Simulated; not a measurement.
Starting geometry of a relaxation: SiH2, start shape: linear.

```xyz
3

Si     0.0000     0.0000     0.0000
H      0.0000     0.0000     1.3942
H      0.0000     0.0000    -1.3942
```
Charge 0, spin multiplicity 1.

Task: Describe the outcome of relaxing it with frozen-core CCSD(T)/def2-TZVP, restricted.

Result: After 4 energy evaluations the energy has fallen by 2.13 kcal/mol and the intended bonds are there, in a shape that is linear. The end point (D∞h): saddle of order 2, 1731i, 914i cm⁻¹. The lowest imaginary mode moves mainly H2, H3. The symmetry of the start probably held the run here.
Followed downhill from there, the structure relaxes by a further 67.4 kcal/mol and now the bonds are those of the previous point, in a shape that is bent, 92° (now against before: H–Si 1.52 against 1.46 Å; sorted bond angles differing by up to 88°). The end point (C2v): minimum.

Final geometry:
Distances (Å): Si1–H2 1.518, Si1–H3 1.518; angles (°): H2–Si1–H3 92.4.

The log notes that the restricted HF determinant, a minimum among restricted ones, is lowered by spin polarisation, as is common in HF with low-lying triplets, stretched bonds or diradicals. At the first point: This linear structure has bending modes that are not degenerate, as happens for one component of a Π or Δ state; one real determinant describes such a state only in part, and the triplet of the same configuration is expected lower. At the first point: The multiplicity was held at 1; other spin states were not compared, and one may lie lower. Bonds are judged by distance (1.2 times the sum of covalent radii, 1.32 for bridging hydrogen, 1.5 where pieces are held stiffly; atoms across a flat four-ring of two O, N, S or halogen bridges, and doubly bridged s-block atoms, are not joined).

The first relaxation and Hessian took around 13 core-seconds (rough).
